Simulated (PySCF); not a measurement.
# C2H3Si (SMILES C#C[SiH2]), step by step, part 2 of 2

PySCF 2.14.0.

### 4 A single-point energy at UCCSD(T)/jun-cc-pV(D+d)Z (run 5)

input.py

```python
# C#C[SiH2]
from pyscf import gto, scf, cc

mol = gto.M(
    atom='''
C      1.386334    -1.068291     0.486409
C      0.629346    -0.172172     0.104617
Si    -0.462526     1.119971    -0.445541
H      2.052733    -1.855204     0.821758
H     -0.802890     1.225956    -1.895612
H     -1.023494     2.080771     0.550445
''',
    basis='jun-cc-pv(d+d)z',
    verbose=4,
    max_memory=1860,
    charge=0,
    spin=1,
)

mf = scf.UHF(mol)
mf.max_cycle = 100
mf.kernel()

mycc = cc.CCSD(mf, frozen=7)
mycc.kernel()
e_t = mycc.ccsd_t()
energy = mycc.e_tot + e_t
print('Final energy', energy)
```

Launch:

```
$ OMP_NUM_THREADS=1 python input.py
```

The log of the run:

```text
PySCF version 2.14.0

[INPUT] num. atoms = 6
[INPUT] num. electrons = 29
[INPUT] charge = 0
[INPUT] spin (= nelec alpha-beta = 2S) = 1
[INPUT] symmetry False subgroup None
[INPUT] Mole.unit = angstrom
[INPUT] Symbol           X                Y                Z      unit          X                Y                Z       unit  Magmom
[INPUT]  1 C      1.386334000000  -1.068291000000   0.486409000000 AA    2.619791577173  -2.018777411338   0.919179794524 Bohr   0.0
[INPUT]  2 C      0.629346000000  -0.172172000000   0.104617000000 AA    1.189291577591  -0.325357926319   0.197697477974 Bohr   0.0
[INPUT]  3 Si    -0.462526000000   1.119971000000  -0.445541000000 AA   -0.874047465491   2.116438457455  -0.841950467265 Bohr   0.0
[INPUT]  4 H      2.052733000000  -1.855204000000   0.821758000000 AA    3.879103176857  -3.505827465198   1.552897560670 Bohr   0.0
[INPUT]  5 H     -0.802890000000   1.225956000000  -1.895612000000 AA   -1.517242208152   2.316721080767  -3.582187518439 Bohr   0.0
[INPUT]  6 H     -1.023494000000   2.080771000000   0.550445000000 AA   -1.934123350136   3.932087317937   1.040190296636 Bohr   0.0

nuclear repulsion = 75.4750067966193
number of shells = 21
number of NR pGTOs = 131
number of NR cGTOs = 78
basis = jun-cc-pv(d+d)z
ecp = {}

******** <class 'pyscf.scf.uhf.UHF'> ********
method = UHF
initial guess = minao
damping factor = 0
level_shift factor = 0
DIIS = <class 'pyscf.scf.diis.CDIIS'>
diis_start_cycle = 1
diis_space = 8
diis_damp = 0
SCF conv_tol = 1e-09
SCF conv_tol_grad = None
SCF max_cycles = 100
direct_scf = True
direct_scf_tol = 1e-13
number electrons alpha = 15  beta = 14
Set gradient conv threshold to 3.16228e-05
init E= -366.463879410935
[... the frontier-level lines of each cycle are left out ...]

cycle= 1 E= -366.260267426438  delta_E= 0.204  |g|= 0.207  |ddm|= 1.68
cycle= 2 E= -366.303891738359  delta_E= -0.0436  |g|= 0.0638  |ddm|= 0.359
cycle= 3 E= -366.309396018273  delta_E= -0.0055  |g|= 0.0306  |ddm|= 0.168
cycle= 4 E= -366.310637655374  delta_E= -0.00124  |g|= 0.0183  |ddm|= 0.0539
cycle= 5 E= -366.311254080742  delta_E= -0.000616  |g|= 0.0122  |ddm|= 0.0326
cycle= 6 E= -366.311809490648  delta_E= -0.000555  |g|= 0.00909  |ddm|= 0.0353
cycle= 7 E= -366.312206580267  delta_E= -0.000397  |g|= 0.00788  |ddm|= 0.0286
cycle= 8 E= -366.312712521384  delta_E= -0.000506  |g|= 0.0067  |ddm|= 0.0415
cycle= 9 E= -366.313394818658  delta_E= -0.000682  |g|= 0.0046  |ddm|= 0.0775
cycle= 10 E= -366.313606237105  delta_E= -0.000211  |g|= 0.00312  |ddm|= 0.0346
cycle= 11 E= -366.313741541435  delta_E= -0.000135  |g|= 0.00168  |ddm|= 0.0468
cycle= 12 E= -366.313748639758  delta_E= -7.1e-06  |g|= 0.00102  |ddm|= 0.011
cycle= 13 E= -366.313760492721  delta_E= -1.19e-05  |g|= 0.000344  |ddm|= 0.015
cycle= 14 E= -366.31376084679  delta_E= -3.54e-07  |g|= 0.000141  |ddm|= 0.0019
cycle= 15 E= -366.313760925906  delta_E= -7.91e-08  |g|= 7e-05  |ddm|= 0.000938
cycle= 16 E= -366.313760934295  delta_E= -8.39e-09  |g|= 1.95e-05  |ddm|= 0.000225
cycle= 17 E= -366.313760935398  delta_E= -1.1e-09  |g|= 8.84e-06  |ddm|= 9.61e-05
cycle= 18 E= -366.313760935544  delta_E= -1.45e-10  |g|= 4.25e-06  |ddm|= 3.74e-05
Extra cycle  E= -366.313760935578  delta_E= -3.44e-11  |g|= 2.85e-06  |ddm|= 9.44e-06
converged SCF energy = -366.313760935578  <S^2> = 0.96996012  2S+1 = 2.2090361

******** <class 'pyscf.cc.uccsd.UCCSD'> ********
CC2 = 0
CCSD nocc = (np.int64(8), np.int64(7)), nmo = (71, 71)
frozen orbitals 7
max_cycle = 50
direct = 0
conv_tol = 1e-07
conv_tol_normt = 1e-06
diis_space = 6
diis_start_cycle = 0
diis_start_energy_diff = 1e+09
Init t2, MP2 energy = -0.323205692865026
Init E_corr(UCCSD) = -0.323205692875702
cycle = 1  E_corr(UCCSD) = -0.34339839731687  dE = -0.0201927044  norm(t1,t2) = 0.104447
cycle = 2  E_corr(UCCSD) = -0.357035163842318  dE = -0.0136367665  norm(t1,t2) = 0.0471858
cycle = 3  E_corr(UCCSD) = -0.364131415473584  dE = -0.00709625163  norm(t1,t2) = 0.0338152
cycle = 4  E_corr(UCCSD) = -0.368479484624332  dE = -0.00434806915  norm(t1,t2) = 0.016194
cycle = 5  E_corr(UCCSD) = -0.367948018195451  dE = 0.000531466429  norm(t1,t2) = 0.00714195
cycle = 6  E_corr(UCCSD) = -0.368117424438175  dE = -0.000169406243  norm(t1,t2) = 0.00214954
cycle = 7  E_corr(UCCSD) = -0.368163267976713  dE = -4.58435385e-05  norm(t1,t2) = 0.000959615
cycle = 8  E_corr(UCCSD) = -0.368147053428693  dE = 1.6214548e-05  norm(t1,t2) = 0.000447752
cycle = 9  E_corr(UCCSD) = -0.368145700110913  dE = 1.35331778e-06  norm(t1,t2) = 0.000244167
cycle = 10  E_corr(UCCSD) = -0.36814539317582  dE = 3.06935093e-07  norm(t1,t2) = 9.08708e-05
cycle = 11  E_corr(UCCSD) = -0.368145807097158  dE = -4.13921338e-07  norm(t1,t2) = 4.16325e-05
cycle = 12  E_corr(UCCSD) = -0.368144862184307  dE = 9.44912851e-07  norm(t1,t2) = 2.1099e-05
cycle = 13  E_corr(UCCSD) = -0.368143487988859  dE = 1.37419545e-06  norm(t1,t2) = 1.22535e-05
cycle = 14  E_corr(UCCSD) = -0.368142752304118  dE = 7.35684741e-07  norm(t1,t2) = 6.94617e-06
cycle = 15  E_corr(UCCSD) = -0.368142432497442  dE = 3.19806676e-07  norm(t1,t2) = 3.56308e-06
cycle = 16  E_corr(UCCSD) = -0.368142380375209  dE = 5.21222324e-08  norm(t1,t2) = 1.63856e-06
cycle = 17  E_corr(UCCSD) = -0.36814237416163  dE = 6.21357915e-09  norm(t1,t2) = 7.976e-07
UCCSD converged
E(UCCSD) = -366.6819033097396  E_corr = -0.3681423741616301
UCCSD(T) correction = -0.015560414667257
Final energy -366.6974637244069
```

Run time: 53 s. Hardware: 1 thread of Arm Neoverse V1, shared host; peak memory 1.2 GiB.

### 5 A single-point energy at UCCSD(T)/jun-cc-pV(D+d)Z (run 6)

job.py

```python
from pyscf import gto, scf, cc

molecule = gto.M(
    atom='''
C    1.019700  -1.302300   0.535000
C    0.376000  -0.354500   0.145700
Si  -0.444500   1.136900  -0.449500
H    1.575400  -2.144400   0.879400
H   -1.137600   0.894600  -1.738800
H   -1.346900   1.705600   0.581800
''',
    spin=1,
    verbose=4,
    max_memory=1860,
    basis='jun-cc-pv(d+d)z',
)

myscf = scf.UHF(molecule)
myscf.max_cycle = 100
myscf.kernel()

mycc = cc.CCSD(myscf, frozen=7)
mycc.kernel()
e_t = mycc.ccsd_t()
e_final = mycc.e_tot + e_t
print('Final energy', e_final)
```

Launch:

```
$ OMP_NUM_THREADS=1 python job.py
```

The log of the run:

```text
PySCF version 2.14.0

[INPUT] num. atoms = 6
[INPUT] num. electrons = 29
[INPUT] charge = 0
[INPUT] spin (= nelec alpha-beta = 2S) = 1
[INPUT] symmetry False subgroup None
[INPUT] Mole.unit = angstrom
[INPUT] Symbol           X                Y                Z      unit          X                Y                Z       unit  Magmom
[INPUT]  1 C      1.019700000000  -1.302300000000   0.535000000000 AA    1.926953729219  -2.460990332021   1.011003476642 Bohr   0.0
[INPUT]  2 C      0.376000000000  -0.354500000000   0.145700000000 AA    0.710537022836  -0.669907911158   0.275333096349 Bohr   0.0
[INPUT]  3 Si    -0.444500000000   1.136900000000  -0.449500000000 AA   -0.839983262369   2.148429631018  -0.849431892992 Bohr   0.0
[INPUT]  4 H      1.575400000000  -2.144400000000   0.879400000000 AA    2.977074536640  -4.052328701517   1.661825153943 Bohr   0.0
[INPUT]  5 H     -1.137600000000   0.894600000000  -1.738800000000 AA   -2.149752439305   1.690548991036  -3.285855785394 Bohr   0.0
[INPUT]  6 H     -1.346900000000   1.705600000000   0.581800000000 AA   -2.545272117177   3.223116878058   1.099442659272 Bohr   0.0

nuclear repulsion = 75.7625609834599
number of shells = 21
number of NR pGTOs = 131
number of NR cGTOs = 78
basis = jun-cc-pv(d+d)z
ecp = {}

******** <class 'pyscf.scf.uhf.UHF'> ********
method = UHF
initial guess = minao
damping factor = 0
level_shift factor = 0
DIIS = <class 'pyscf.scf.diis.CDIIS'>
diis_start_cycle = 1
diis_space = 8
diis_damp = 0
SCF conv_tol = 1e-09
SCF conv_tol_grad = None
SCF max_cycles = 100
direct_scf = True
direct_scf_tol = 1e-13
number electrons alpha = 15  beta = 14
Set gradient conv threshold to 3.16228e-05
init E= -366.51254747529
[... the frontier-level lines of each cycle are left out ...]

cycle= 1 E= -366.274134226564  delta_E= 0.238  |g|= 0.209  |ddm|=  1.7
cycle= 2 E= -366.3191500392  delta_E= -0.045  |g|= 0.0667  |ddm|= 0.448
cycle= 3 E= -366.32532346885  delta_E= -0.00617  |g|= 0.0325  |ddm|= 0.233
cycle= 4 E= -366.326532063145  delta_E= -0.00121  |g|= 0.0155  |ddm|= 0.0979
cycle= 5 E= -366.326910904652  delta_E= -0.000379  |g|= 0.00731  |ddm|= 0.058
cycle= 6 E= -366.327062991623  delta_E= -0.000152  |g|= 0.0048  |ddm|= 0.0357
cycle= 7 E= -366.327143215598  delta_E= -8.02e-05  |g|= 0.00419  |ddm|= 0.0144
cycle= 8 E= -366.327253151334  delta_E= -0.00011  |g|= 0.00373  |ddm|= 0.0167
cycle= 9 E= -366.327488049926  delta_E= -0.000235  |g|= 0.00262  |ddm|= 0.0463
cycle= 10 E= -366.327625168957  delta_E= -0.000137  |g|= 0.00137  |ddm|= 0.0508
cycle= 11 E= -366.327637509526  delta_E= -1.23e-05  |g|= 0.000977  |ddm|= 0.00761
cycle= 12 E= -366.327647639184  delta_E= -1.01e-05  |g|= 0.000622  |ddm|= 0.0113
cycle= 13 E= -366.327650747867  delta_E= -3.11e-06  |g|= 0.00029  |ddm|= 0.00449
cycle= 14 E= -366.327651442584  delta_E= -6.95e-07  |g|= 0.000126  |ddm|= 0.00314
cycle= 15 E= -366.327651487982  delta_E= -4.54e-08  |g|= 6e-05  |ddm|= 0.000538
cycle= 16 E= -366.327651498953  delta_E= -1.1e-08  |g|= 2.38e-05  |ddm|= 0.000285
cycle= 17 E= -366.32765150038  delta_E= -1.43e-09  |g|= 1.07e-05  |ddm|= 8.87e-05
cycle= 18 E= -366.327651500719  delta_E= -3.39e-10  |g|= 4.27e-06  |ddm|= 4.67e-05
Extra cycle  E= -366.327651500749  delta_E= -3e-11  |g|= 2.81e-06  |ddm|= 1.26e-05
converged SCF energy = -366.327651500749  <S^2> = 0.84209749  2S+1 = 2.0900694

******** <class 'pyscf.cc.uccsd.UCCSD'> ********
CC2 = 0
CCSD nocc = (np.int64(8), np.int64(7)), nmo = (71, 71)
frozen orbitals 7
max_cycle = 50
direct = 0
conv_tol = 1e-07
conv_tol_normt = 1e-06
diis_space = 6
diis_start_cycle = 0
diis_start_energy_diff = 1e+09
Init t2, MP2 energy = -0.326201873648867
Init E_corr(UCCSD) = -0.326201873658598
cycle = 1  E_corr(UCCSD) = -0.343496037496046  dE = -0.0172941638  norm(t1,t2) = 0.0940423
cycle = 2  E_corr(UCCSD) = -0.356168401550933  dE = -0.0126723641  norm(t1,t2) = 0.0378436
cycle = 3  E_corr(UCCSD) = -0.360791664138794  dE = -0.00462326259  norm(t1,t2) = 0.0244165
cycle = 4  E_corr(UCCSD) = -0.363590043144404  dE = -0.00279837901  norm(t1,t2) = 0.0115792
cycle = 5  E_corr(UCCSD) = -0.363121479738959  dE = 0.000468563405  norm(t1,t2) = 0.0052761
cycle = 6  E_corr(UCCSD) = -0.363170821799927  dE = -4.9342061e-05  norm(t1,t2) = 0.00161525
cycle = 7  E_corr(UCCSD) = -0.363234198638189  dE = -6.33768383e-05  norm(t1,t2) = 0.00062451
cycle = 8  E_corr(UCCSD) = -0.36322581205952  dE = 8.38657867e-06  norm(t1,t2) = 0.000232823
cycle = 9  E_corr(UCCSD) = -0.363222290742699  dE = 3.52131682e-06  norm(t1,t2) = 0.000122307
cycle = 10  E_corr(UCCSD) = -0.363221577764874  dE = 7.12977825e-07  norm(t1,t2) = 5.33655e-05
cycle = 11  E_corr(UCCSD) = -0.363221768429214  dE = -1.9066434e-07  norm(t1,t2) = 2.76237e-05
cycle = 12  E_corr(UCCSD) = -0.363221666378357  dE = 1.02050856e-07  norm(t1,t2) = 1.33129e-05
cycle = 13  E_corr(UCCSD) = -0.363221250779171  dE = 4.15599187e-07  norm(t1,t2) = 7.54846e-06
cycle = 14  E_corr(UCCSD) = -0.363220938035932  dE = 3.12743238e-07  norm(t1,t2) = 4.23169e-06
cycle = 15  E_corr(UCCSD) = -0.363220771111016  dE = 1.66924916e-07  norm(t1,t2) = 2.13331e-06
cycle = 16  E_corr(UCCSD) = -0.363220738380253  dE = 3.2730763e-08  norm(t1,t2) = 9.50488e-07
UCCSD converged
E(UCCSD) = -366.6908722391295  E_corr = -0.3632207383802529
UCCSD(T) correction = -0.0149338636756456
Final energy -366.7058061028052
```

Wall time 51 s (1 thread of Arm Neoverse V1, shared host); peak memory 1.2 GiB.

### 6 Summary of results

What follows sums up all 2 parts.

| quantity | value |
| --- | --- |
| run 1, USVWN5/cc-pVDZ: total energy at the end | -365.47976 Eh |
| run 1, USVWN5/cc-pVDZ: dipole moment | 0.15 D |
| run 1, USVWN5/cc-pVDZ: HOMO energy (highest over α and β) | -4.39 eV |
| run 1, USVWN5/cc-pVDZ: LUMO energy (lowest over α and β) | -3.45 eV |
| run 1, USVWN5/cc-pVDZ: ⟨S²⟩ | 0.754 |
| run 4, USVWN5/cc-pVDZ: total energy | -365.48333 Eh |
| run 4, USVWN5/cc-pVDZ: dipole moment | 0.41 D |
| run 4, USVWN5/cc-pVDZ: HOMO energy (highest over α and β) | -5.02 eV |
| run 4, USVWN5/cc-pVDZ: LUMO energy (lowest over α and β) | -3.92 eV |
| run 4, USVWN5/cc-pVDZ: ⟨S²⟩ | 0.752 |
| run 5, UCCSD(T)/jun-cc-pV(D+d)Z: total energy | -366.69746 Eh |
| run 5, UCCSD(T)/jun-cc-pV(D+d)Z: dipole moment (Hartree–Fock density) | 0.37 D |
| run 5, UCCSD(T)/jun-cc-pV(D+d)Z: HOMO energy (Hartree–Fock orbitals) (highest over α and β) | -7.66 eV |
| run 5, UCCSD(T)/jun-cc-pV(D+d)Z: LUMO energy (Hartree–Fock orbitals) (lowest over α and β) | 1.02 eV |
| run 5, UCCSD(T)/jun-cc-pV(D+d)Z: correlation energy (7 core orbitals frozen) | -383.7 mEh |
| run 5, UCCSD(T)/jun-cc-pV(D+d)Z: (T) correction | -15.56 mEh |
| run 5, UCCSD(T)/jun-cc-pV(D+d)Z: ⟨S²⟩ of the reference determinant | 0.970 |
| run 5, UCCSD(T)/jun-cc-pV(D+d)Z: T1 diagnostic | 0.041 |
| run 6, UCCSD(T)/jun-cc-pV(D+d)Z: total energy | -366.70581 Eh |
| run 6, UCCSD(T)/jun-cc-pV(D+d)Z: dipole moment (Hartree–Fock density) | 0.58 D |
| run 6, UCCSD(T)/jun-cc-pV(D+d)Z: HOMO energy (Hartree–Fock orbitals) (highest over α and β) | -8.91 eV |
| run 6, UCCSD(T)/jun-cc-pV(D+d)Z: LUMO energy (Hartree–Fock orbitals) (lowest over α and β) | 0.75 eV |
| run 6, UCCSD(T)/jun-cc-pV(D+d)Z: correlation energy (7 core orbitals frozen) | -378.2 mEh |
| run 6, UCCSD(T)/jun-cc-pV(D+d)Z: (T) correction | -14.93 mEh |
| run 6, UCCSD(T)/jun-cc-pV(D+d)Z: ⟨S²⟩ of the reference determinant | 0.842 |
| run 6, UCCSD(T)/jun-cc-pV(D+d)Z: T1 diagnostic | 0.029 |

What this shows: Mulliken charges (run 1, USVWN5/cc-pVDZ) run from -0.11 on C1 to +0.06 on C2; they depend strongly on the basis. ⟨S²⟩ (run 5, UCCSD(T)/jun-cc-pV(D+d)Z) is 0.97 where a pure doublet has 0.75: the reference is spin-contaminated. Mulliken charges (run 5, UCCSD(T)/jun-cc-pV(D+d)Z) of the mean-field density run from -0.25 on C1 to +0.15 on C2; they depend strongly on the basis. The triples (run 5, UCCSD(T)/jun-cc-pV(D+d)Z) make up 4.1 % of the correlation energy. Mulliken charges (run 6, UCCSD(T)/jun-cc-pV(D+d)Z) of the mean-field density run from -0.25 on C1 to +0.22 on Si3; they depend strongly on the basis. The triples (run 6, UCCSD(T)/jun-cc-pV(D+d)Z) make up 3.9 % of the correlation energy.
